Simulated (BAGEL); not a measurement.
**HF/aug-cc-pVDZ (density fitting with qzvpp-jkfit) run of BPH4Cl− (SMILES P[BH2-]Cl)**

What is the vertical ionisation energy of BPH4Cl− at HF/aug-cc-pVDZ (density fitting with qzvpp-jkfit)? 

The calculation is run with BAGEL 1.2.2.

## (1) The structure to begin with

BPH4Cl− has 7 atoms, charge -1, and is taken as a singlet. SMILES: `P[BH2-]Cl`. Geometry: relaxed at GFN2-xTB. This is one conformer, not always the lowest.

Bond lengths: P1–B2 1.984 Å, B2–Cl3 1.855 Å, P1–H4 1.383 Å, P1–H5 1.384 Å, B2–H6 1.199 Å, B2–H7 1.201 Å. Angles: P1–B2–Cl3 106.9°, P1–B2–H6 110.8°, P1–B2–H7 108.7°, Cl3–B2–H6 108.2°, Cl3–B2–H7 108.1°, B2–P1–H4 98.3°, B2–P1–H5 96.7°, H6–B2–H7 113.9°, H4–P1–H5 91.2°.

## (2) The energy at HF/aug-cc-pVDZ (density fitting with qzvpp-jkfit)

job.json reads:

```json
{ "bagel" : [

{
  "title" : "molecule",
  "basis" : "aug-cc-pvdz.json",
  "df_basis" : "qzvpp-jkfit",
  "angstrom" : true,
  "geometry" : [
    { "atom" : "P", "xyz" : [   -1.254890,    0.303230,   -0.113500 ] },
    { "atom" : "B", "xyz" : [    0.635280,   -0.030820,    0.389500 ] },
    { "atom" : "Cl", "xyz" : [    0.664850,   -1.615020,    1.354400 ] },
    { "atom" : "H", "xyz" : [   -1.363360,   -0.640060,   -1.119330 ] },
    { "atom" : "H", "xyz" : [   -1.001300,    1.302730,   -1.037310 ] },
    { "atom" : "H", "xyz" : [    1.315820,   -0.173880,   -0.586990 ] },
    { "atom" : "H", "xyz" : [    1.003600,    0.853800,    1.113230 ] }
  ]
},
{
  "title" : "hf",
  "charge" : -1
},
{
  "title" : "print",
  "file" : "orbitals.molden",
  "orbitals" : true
}

]}
```

The basis set aug-cc-pVDZ is read from a file made from the Basis Set Exchange's data (not shown).

Started as:

```bash
$ BAGEL_NUM_THREADS=1 BAGEL job.json > job.out
```

The program printed:

```text
* using 1 threads per process

  ===============================================================
  ===============================================================

  *** Geometry ***

  { "atom" : "P", "xyz" : [     -2.371398,      0.573022,     -0.214484 ] },
  { "atom" : "B", "xyz" : [      1.200505,     -0.058241,      0.736048 ] },
  { "atom" : "Cl", "xyz" : [      1.256384,     -3.051945,      2.559445 ] },
  { "atom" : "H", "xyz" : [     -2.576377,     -1.209538,     -2.115227 ] },
  { "atom" : "H", "xyz" : [     -1.892183,      2.461803,     -1.960232 ] },
  { "atom" : "H", "xyz" : [      2.486539,     -0.328586,     -1.109250 ] },
  { "atom" : "H", "xyz" : [      1.896529,      1.613448,      2.103700 ] },

  Number of auxiliary basis functions:      403

  Since a DF basis is specified, we compute 2- and 3-index integrals:
    o Being stored without compression. Storage requirement is 0.041 GB

  Number of basis functions:      113
  Number of electrons      :       41

    * METHOD: MOLECULE                             0.16

  *** RHF ***

  === Nuclear Repulsion ===
   125.2316167133

      * DIIS with orbital gradients will be used.

  === RHF iteration (aug-cc-pvdz.json) ===
      0       -826.98262782          0.02336623           0.06
      1       -827.23387027          0.01369850           0.06
      2       -827.31865839          0.00163821           0.06
      3       -827.32154411          0.00040622           0.06
      4       -827.32173421          0.00011944           0.06
      5       -827.32175154          0.00003097           0.06
      6       -827.32175250          0.00000746           0.06
      7       -827.32175256          0.00000228           0.06
      8       -827.32175256          0.00000089           0.06
      9       -827.32175257          0.00000029           0.06
     10       -827.32175257          0.00000009           0.06
     11       -827.32175257          0.00000003           0.06
     12       -827.32175257          0.00000001           0.06
     13       -827.32175257          0.00000000           0.06
    * SCF iteration converged.

    * Permanent dipole moment:
           (    0.181560,     0.118020,     0.257693) a.u.

    * METHOD: HF                                   1.01

    * METHOD: PRINT                                0.02

  ===============================================================
```

It took 1.4 s on 1 thread of Arm Neoverse V2, shared host; peak memory 0.13 GiB.

## (3) Doublet neutral BPH4Cl, same level

input.json reads:

```json
{ "bagel": [

{
  "title": "molecule",
  "basis": "aug-cc-pvdz.json",
  "df_basis": "qzvpp-jkfit",
  "angstrom": true,
  "geometry": [
    { "atom": "P", "xyz": [      -1.254890,       0.303230,      -0.113500 ] },
    { "atom": "B", "xyz": [       0.635280,      -0.030820,       0.389500 ] },
    { "atom": "Cl", "xyz": [       0.664850,      -1.615020,       1.354400 ] },
    { "atom": "H", "xyz": [      -1.363360,      -0.640060,      -1.119330 ] },
    { "atom": "H", "xyz": [      -1.001300,       1.302730,      -1.037310 ] },
    { "atom": "H", "xyz": [       1.315820,      -0.173880,      -0.586990 ] },
    { "atom": "H", "xyz": [       1.003600,       0.853800,       1.113230 ] }
  ]
},

{ "title": "uhf", "nopen": 1 },

{ "title": "print", "file": "orbitals.molden", "orbitals": true }

]}
```

The basis set aug-cc-pVDZ is read from a file made from the Basis Set Exchange's data (not shown).

Started as:

```bash
$ BAGEL_NUM_THREADS=1 BAGEL input.json > input.out
```

The program printed:

```text
* using 1 threads per process

  ===============================================================
  ===============================================================

  *** Geometry ***

  { "atom" : "P", "xyz" : [     -2.371398,      0.573022,     -0.214484 ] },
  { "atom" : "B", "xyz" : [      1.200505,     -0.058241,      0.736048 ] },
  { "atom" : "Cl", "xyz" : [      1.256384,     -3.051945,      2.559445 ] },
  { "atom" : "H", "xyz" : [     -2.576377,     -1.209538,     -2.115227 ] },
  { "atom" : "H", "xyz" : [     -1.892183,      2.461803,     -1.960232 ] },
  { "atom" : "H", "xyz" : [      2.486539,     -0.328586,     -1.109250 ] },
  { "atom" : "H", "xyz" : [      1.896529,      1.613448,      2.103700 ] },

  Number of auxiliary basis functions:      403

  Since a DF basis is specified, we compute 2- and 3-index integrals:
    o Being stored without compression. Storage requirement is 0.041 GB

  Number of basis functions:      113
  Number of electrons      :       41

    * METHOD: MOLECULE                             0.16

  *** Open-shell HF ***

  === Nuclear Repulsion ===
   125.2316167133

      * DIIS with orbital gradients will be used.

  === UHF iteration (aug-cc-pvdz.json) ===
      0       -826.88187670          0.04230358           0.12
      1       -827.12653422          0.02288730           0.12
      2       -827.19017420          0.01070399           0.12
      3       -827.20815452          0.00171431           0.12
      4       -827.21074102          0.00090412           0.12
      5       -827.21168337          0.00062716           0.13
      6       -827.21245600          0.00038750           0.13
      7       -827.21281328          0.00026561           0.12
      8       -827.21302837          0.00014342           0.12
      9       -827.21309271          0.00006722           0.12
     10       -827.21310524          0.00003128           0.12
     11       -827.21310798          0.00001589           0.12
     12       -827.21310873          0.00000789           0.12
     13       -827.21310888          0.00000319           0.12
     14       -827.21310890          0.00000150           0.12
     15       -827.21310890          0.00000085           0.12
     16       -827.21310891          0.00000062           0.12
     17       -827.21310891          0.00000035           0.12
     18       -827.21310891          0.00000023           0.12
     19       -827.21310891          0.00000012           0.12
     20       -827.21310891          0.00000007           0.11
     21       -827.21310891          0.00000005           0.11
     22       -827.21310891          0.00000002           0.11
     23       -827.21310891          0.00000001           0.12
     24       -827.21310891          0.00000001           0.12
    * SCF iteration converged.

    * S^2 (UHF) is 0.7716

    * Permanent dipole moment:
           (    1.461187,    -1.005371,     1.045844) a.u.

    * METHOD: UHF                                  3.14

    * METHOD: PRINT                                0.02

  ===============================================================
```

Run time: 3.6 s. Hardware: 1 thread of Arm Neoverse V2, shared host; peak memory 0.13 GiB.

## (4) Outcome

At HF/aug-cc-pVDZ (density fitting with qzvpp-jkfit):

| quantity | value |
| --- | --- |
| singlet BPH4Cl−: total energy | -827.32175 Eh |
| singlet BPH4Cl−: HOMO energy | -4.18 eV |
| singlet BPH4Cl−: LUMO energy | 3.97 eV |
| singlet BPH4Cl−: HOMO–LUMO gap (to an unbound level, set by the basis) | 8.15 eV |
| doublet neutral BPH4Cl: total energy | -827.21311 Eh |
| doublet neutral BPH4Cl: dipole moment | 5.23 D |
| doublet neutral BPH4Cl: ⟨S²⟩ | 0.772 |
| vertical detachment energy (to the doublet neutral) | 2.956 eV |

What this shows: Removing an electron at fixed nuclei costs 2.96 eV (68 kcal/mol). The negative HOMO energy of the first species, 4.18 eV, lies 1.23 eV above that difference.
